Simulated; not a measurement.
System: B20 (FeSi-type) RuSi. Method: r²SCAN (plane waves, PAW).

Settings: plane-wave cutoff 600 eV, 8×8×8 k mesh, no spin polarisation, scalar-relativistic PAW data made under PBE.

Cell (relaxed at this level):

```
RuSi
1.0
    4.70488     0.00000     0.00000
    0.00000     4.70488     0.00000
    0.00000     0.00000     4.70488
Si Ru
4 4
Direct
  0.16244   0.33756   0.66244
  0.66244   0.16244   0.33756
  0.83756   0.83756   0.83756
  0.33756   0.66244   0.16244
  0.87062   0.62938   0.37062
  0.37062   0.87062   0.62938
  0.12938   0.12938   0.12938
  0.62938   0.37062   0.87062
```

Q: Give the computed Voigt–Reuss–Hill bulk modulus, Poisson ratio, Young modulus, elastic constant C11, elastic constant C12 and elastic constant C44.

A: 
- Voigt–Reuss–Hill bulk modulus: 222 GPa
- Poisson ratio: 0.281
- Young modulus: 291 GPa
- elastic constant C11: 323 GPa
- elastic constant C12: 171 GPa
- elastic constant C44: 149 GPa

Elastic constants are with the ions relaxed.

Computed values are for the static lattice.

Cost on a shared machine: roughly 90 core-minutes.

The program is a code for electronic structure.
